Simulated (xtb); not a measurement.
xtb input (GFN2-xTB):

```bash
xtb mol.xyz --gfn 2 --ohess tight --chrg 0 --uhf 1
```
mol.xyz:
```
3

B      0.03044722     0.55802426    -0.02572549
Cl     1.49975336    -0.28788357     0.02616154
Cl    -1.46984751    -0.31934683     0.01803771
```

End of the output:

```
Note: The following floating-point exceptions are signalling: IEEE_UNDERFLOW_FLAG IEEE_DENORMAL
normal termination of xtb
   ------------------------------------------------------------------------
       1    270.57    -0.47481 ( 99.88%)    -0.55617 (  0.12%)    -0.47491
   ------------------------------------------------------------------------

   temp. (K)  partition function   enthalpy   heat capacity  entropy
                                   cal/mol     cal/K/mol   cal/K/mol   J/K/mol
 298.15  VIB   1.45                  407.262      3.209      2.105
         ROT  0.153E+05              888.752      2.981     22.126
         INT  0.222E+05             1296.014      6.190     24.231
         TR   0.715E+27             1481.254      4.968     39.098
         TOT                        2777.2683    11.1578    63.3294   264.9703

       T/K    H(0)-H(T)+PV         H(T)/Eh          T*S/Eh         G(T)/Eh
   ------------------------------------------------------------------------
    298.15    0.442586E-02    0.845273E-02    0.300898E-01   -0.216371E-01
   ------------------------------------------------------------------------

         :::::::::::::::::::::::::::::::::::::::::::::::::::::
         ::                  THERMODYNAMIC                  ::
         :::::::::::::::::::::::::::::::::::::::::::::::::::::
         :: total free energy         -10.331009216338 Eh   ::
         ::.................................................::
         :: total energy              -10.309372094314 Eh   ::
         :: zero point energy           0.004026866747 Eh   ::
         :: G(RRHO) w/o ZPVE           -0.025663988772 Eh   ::
         :: G(RRHO) contrib.           -0.021637122024 Eh   ::
         :::::::::::::::::::::::::::::::::::::::::::::::::::::

optimized geometry written to: xtbopt.xyz

           -------------------------------------------------
          | TOTAL ENERGY              -10.309372094314 Eh   |
          | TOTAL ENTHALPY            -10.300919368783 Eh   |
          | TOTAL FREE ENERGY         -10.331009216338 Eh   |
          | GRADIENT NORM               0.000087814655 Eh/α |
          | HOMO-LUMO GAP               1.837293046332 eV   |
           -------------------------------------------------

------------------------------------------------------------------------
------------------------------------------------------------------------
 total:
 SCF:
 ANC optimizer:
 analytical hessian:
```
